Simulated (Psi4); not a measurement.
# CCl2 (dichloromethylene) at M06-L/def2-TZVPP

What is the vertical singlet–triplet gap of CCl2 (dichloromethylene) at M06-L/def2-TZVPP? 

The results are computed with Psi4 1.11.

1 further run of the same task is left out (set aside as unsound or not needed).

### Step 1. The system as given

CCl2 has 3 atoms, charge 0, and is taken as a singlet. As SMILES, `Cl[C]Cl`. The shape is that of a PBE0-D4/def2-TZVP optimisation.

Bond lengths: Cl1–C2 1.708 Å, C2–Cl3 1.708 Å. Angles: Cl1–C2–Cl3 109.5°.

### Step 2. A single-point energy at M06-L/def2-TZVPP

The input, ccl2.py:

```python
import psi4

psi4.set_memory(1600000000)
psi4.set_num_threads(1)
psi4.core.set_output_file('psi4.out', False)

mol = psi4.geometry("""
0 1
Cl     1.236700    -0.329300     0.644300
C     -0.231600    -0.585100    -0.189800
Cl    -1.005100     0.914500    -0.454500
symmetry c1
""")

options = {'basis': 'def2-TZVPP', 'reference': 'rks', 'puream': True, 'e_convergence': 1e-09, 'd_convergence': 1e-08, 'scf_type': 'pk', 'dft_radial_points': 99, 'dft_spherical_points': 590}
psi4.set_options(options)

result, w = psi4.energy("m06-l", return_wfn=True)
psi4.oeprop(w, "WIBERG_LOWDIN_INDICES", "LOWDIN_CHARGES", "MULLIKEN_CHARGES", title="M06-L")
print(f'm06-l energy: {result:.10f} Eh')
for k, v in sorted(psi4.core.scalar_variables().items()):
    print(f'{k:45s} {v:18.10f}')
```

Run with:

```bash
python ccl2.py
```

psi4.out:

```text
[...]
  Running in c1 symmetry.
[...]
  Nuclear repulsion =  118.034069031944654
[...]
  Multiplicity = 1
[...]
  Nalpha       = 20
  Nbeta        = 20
[...]
    Number of basis functions: 115
[...]
   @RKS iter   1:  -958.32813573517274   -2.67259e-02   4.10787e-03 DIIS/ADIIS
[...]
   @RKS iter  11:  -958.41970732892719   -1.97247e-10   8.17761e-09 DIIS
[...]
    Orbital Energies [Eh]
    ---------------------
    Doubly Occupied:
       1A   -101.219358     2A   -101.219352     3A    -10.192261
       4A     -9.449383     5A     -9.449377     6A     -7.156390
       7A     -7.156384     8A     -7.150981     9A     -7.150975
      10A     -7.147111    11A     -7.147105    12A     -0.902274
      13A     -0.825332    14A     -0.577467    15A     -0.444435
      16A     -0.394336    17A     -0.387140    18A     -0.332925
      19A     -0.302466    20A     -0.232195
[...]
  @RKS Final Energy:  -958.41970732892719
   => Energetics <=
    Nuclear Repulsion Energy =            118.0340690319446537
    One-Electron Energy =               -1556.2649622359340356
    Two-Electron Energy =                 541.6606192098612382
    DFT Exchange-Correlation Energy =     -61.8494333347990732
    Empirical Dispersion Energy =           0.0000000000000000
    VV10 Nonlocal Energy =                  0.0000000000000000
    Total Energy =                       -958.4197073289271884
[...]
 Multipole Moments:
 ------------------------------------------------------------------------------------
     Multipole            Electronic (a.u.)      Nuclear  (a.u.)        Total (a.u.)
 ------------------------------------------------------------------------------------
 L = 1.  Multiply by 2.5417464519 to convert [e a0] to [Debye]
 Dipole X            :          0.3220813           -0.1183992            0.2036821
 Dipole Y            :          0.6428294           -0.2363729            0.4064565
 Dipole Z            :          0.0000000            0.0000000            0.0000000
 Magnitude           :                                                    0.4546353
[...]
  Mulliken Charges: (a.u.)
   Center  Symbol    Alpha    Beta     Spin     Total
       1    CL     8.50645  8.50645  0.00000 -0.01289
       2     C     2.98709  2.98709  0.00000  0.02582
       3    CL     8.50646  8.50646  0.00000 -0.01292
   Total alpha = 20.00000, Total beta = 20.00000, Total charge = -0.00000
  Lowdin Charges: (a.u.)
   Center  Symbol    Alpha    Beta     Spin     Total
       1    CL     8.29303  8.29303  0.00000  0.41394
       2     C     3.41392  3.41392  0.00000 -0.82783
       3    CL     8.29305  8.29305  0.00000  0.41389
[...]
```

On the terminal:

```text
m06-l energy: -958.4197073289 Eh
CURRENT ENERGY                                   -958.4197073289
CURRENT REFERENCE ENERGY                         -958.4197073289
DD SOLVATION ENERGY                                 0.0000000000
DFT FUNCTIONAL TOTAL ENERGY                      -958.4197073289
DFT TOTAL ENERGY                                 -958.4197073289
DFT VV10 ENERGY                                     0.0000000000
DFT XC ENERGY                                     -61.8494333348
GRID ELECTRONS ALPHA                               20.0000000409
GRID ELECTRONS BETA                                20.0000000409
GRID ELECTRONS TOTAL                               40.0000000817
NUCLEAR REPULSION ENERGY                          118.0340690319
ONE-ELECTRON ENERGY                             -1556.2649622359
PCM POLARIZATION ENERGY                             0.0000000000
PE ENERGY                                           0.0000000000
SCF ITERATION ENERGY                             -958.4197073289
SCF ITERATIONS                                     11.0000000000
SCF TOTAL ENERGY                                 -958.4197073289
TWO-ELECTRON ENERGY                               541.6606192099
XC GRID RADIAL POINTS                              99.0000000000
XC GRID SPHERICAL POINTS                          590.0000000000
XC GRID TOTAL POINTS                           163133.0000000000
```

Run time: 12 s. Hardware: 1 thread of Intel Xeon 6975P-C (Granite Rapids), shared host; peak memory 0.66 GiB.

### Step 3. The triplet, same level

The input, input.json:

```json
{
 "schema_name": "qcschema_input",
 "schema_version": 1,
 "molecule": {
  "schema_name": "qcschema_molecule",
  "schema_version": 2,
  "symbols": ["Cl", "C", "Cl"],
  "geometry": [2.3370243, -0.62228681, 1.21755054, -0.43766057, -1.10567876, -0.35867002, -1.89936373, 1.72815454, -0.85888052],
  "molecular_charge": 0,
  "molecular_multiplicity": 3,
  "fix_symmetry": "c1"
 },
 "driver": "energy",
 "model": {
  "method": "m06-l",
  "basis": "def2-TZVPP"
 },
 "keywords": {
  "reference": "uks",
  "puream": true,
  "e_convergence": 1e-09,
  "d_convergence": 1e-08,
  "scf_type": "pk",
  "dft_radial_points": 99,
  "dft_spherical_points": 590,
  "maxiter": 200
 }
}
```

Run with:

```bash
psi4 --qcschema input.json -n 1 --memory 1600MB
```

stdout:

```text
[...]
  Running in c1 symmetry.
[...]
  Nuclear repulsion =  118.034069041060604
[...]
  Multiplicity = 3
[...]
  Nalpha       = 21
  Nbeta        = 19
[...]
    Number of basis functions: 115
[...]
   @UKS iter   1:  -958.24851548916308    5.28920e-02   4.53245e-03 ADIIS/DIIS
[...]
   @UKS iter  14:  -958.38054465417554   -3.18323e-12   2.17029e-09 DIIS
[...]
   @S^2 Observed:                2.010119453E+00
[...]
    Orbital Energies [Eh]
    ---------------------
    Alpha Occupied:
       1A   -101.215225     2A   -101.215222     3A    -10.192881
       4A     -9.443507     5A     -9.443503     6A     -7.153103
       7A     -7.153099     8A     -7.143113     9A     -7.143109
      10A     -7.142776    11A     -7.142772    12A     -0.901154
      13A     -0.821750    14A     -0.591840    15A     -0.450199
      16A     -0.406791    17A     -0.397070    18A     -0.321680
      19A     -0.300243    20A     -0.284676    21A     -0.189150
    Alpha Virtual:
      22A     -0.021265    23A      0.012803    24A      0.148061
      25A      0.197401    26A      0.225895    27A      0.251181
[...]
  @UKS Final Energy:  -958.38054465417554
   => Energetics <=
    Nuclear Repulsion Energy =            118.0340690410606044
    One-Electron Energy =               -1556.4496574427475934
    Two-Electron Energy =                 541.9276309460510674
    DFT Exchange-Correlation Energy =     -61.8925871985395020
    Empirical Dispersion Energy =           0.0000000000000000
    VV10 Nonlocal Energy =                  0.0000000000000000
    Total Energy =                       -958.3805446541755373
[...]
 Multipole Moments:
 ------------------------------------------------------------------------------------
     Multipole            Electronic (a.u.)      Nuclear  (a.u.)        Total (a.u.)
 ------------------------------------------------------------------------------------
 L = 1.  Multiply by 2.5417464519 to convert [e a0] to [Debye]
 Dipole X            :          0.1372045           -0.1183992            0.0188053
 Dipole Y            :          0.2738122           -0.2363729            0.0374393
 Dipole Z            :         -0.0000000            0.0000000           -0.0000000
 Magnitude           :                                                    0.0418968
[...]
```

The result, in JSON:

```text
{
 "driver": "energy",
 "model": {
  "method": "m06-l",
  "basis": "def2-TZVPP"
 },
 "success": true,
 "return_result": -958.3805446541755,
 "properties": {
  "calcinfo_nbasis": 115,
  "calcinfo_nmo": 115,
  "calcinfo_nalpha": 21,
  "calcinfo_nbeta": 19,
  "calcinfo_natom": 3,
  "nuclear_repulsion_energy": 118.0340690410606,
  "return_energy": -958.3805446541755,
  "scf_one_electron_energy": -1556.4496574427476,
  "scf_two_electron_energy": 541.9276309460511,
  "scf_xc_energy": -61.8925871985395,
  "scf_dipole_moment": [0.018805314563663633, 0.037439310016194716, -5.5184825113253915e-11],
  "scf_total_energy": -958.3805446541755,
  "scf_iterations": 14
 }
}
```

It took 21 s on 1 thread of Intel Xeon 6975P-C (Granite Rapids), shared host; peak memory 0.66 GiB.

### Step 4. What came out

At M06-L/def2-TZVPP:

```
                                        quantity          value
                           singlet: total energy  -958.41971 Eh
                          singlet: dipole moment         1.16 D
                            singlet: HOMO energy       -6.32 eV
                            singlet: LUMO energy       -4.14 eV
                          singlet: HOMO–LUMO gap        2.18 eV
                           triplet: total energy  -958.38054 Eh
                          triplet: dipole moment         0.11 D
     triplet: HOMO energy (highest over α and β)       -5.15 eV
      triplet: LUMO energy (lowest over α and β)       -4.68 eV
                                   triplet: ⟨S²⟩          2.010
vertical energy of the triplet above the singlet       1.066 eV
```

**Reading.** At this shape the triplet lies 1.07 eV (103 kJ/mol) above the singlet.
